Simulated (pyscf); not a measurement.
`[SiH3]` [doublet] + `[GeH4]` -> `[SiH2][GeH3]` [doublet] + `[H][H]`, a four-centre exchange (doublet surface; H–Si, Ge–H broken, Ge–Si, H–H formed). Structures and frequencies: ωB97X-D3(BJ)/def2-SVP in PySCF. Energies in kJ/mol from the separated reactants.

Small-basis levels: PySCF, no dispersion term, spherical d functions. AM1 to PM7: differences of heats of formation from MOPAC, which are fitted to 298 K values and so differ in kind from electronic energies by zero-point and thermal terms. GFN2-xTB: tblite. Open shells are spin-unrestricted. 

```json
[
 {"level": "HF/3-21G", "barrier": "242.4", "reaction energy": "+9.0"},
 {"level": "BP86/6-31G*+LANL2DZ", "barrier": "207.6", "reaction energy": "-10.4"},
 {"level": "B3LYP/STO-3G", "barrier": "348.7", "reaction energy": "-7.3"},
 {"level": "B3LYP/3-21G", "barrier": "212.6", "reaction energy": "-9.0"},
 {"level": "PBE/def2-SVP", "barrier": "206.3", "reaction energy": "-6.0"},
 {"level": "B3LYP/def2-SVP", "barrier": "223.6", "reaction energy": "+7.4"},
 {"level": "GFN2-xTB", "barrier": "253.5", "reaction energy": "+33.5"},
 {"level": "PM3", "barrier": "43.2", "reaction energy": "-123.0"},
 {"level": "PM6", "barrier": "645.8", "reaction energy": "+740.5"},
 {"level": "ωB97M-D3(BJ)/def2-TZVP", "barrier": "203.1", "reaction energy": "-1.2"}
]
```

Against the last row the barrier runs from -159.9 (PM3) to +442.6 kJ/mol (PM6). At PM6 this geometry lies under one side, so the entry may be no barrier of that level: it is a single point on another level's saddle. ωB97M-D3(BJ)/def2-TZVP has limits of its own. •H₂Si–GeH₃ lies 35.1 kJ/mol over its isomer H₃Si–GeH₂• (electronic energy, ωB97M-D3(BJ)/def2-TZVP). This is the saddle that the search found; another between the same sides may lie lower. In the def2 sets elements up to Kr have no core potential.
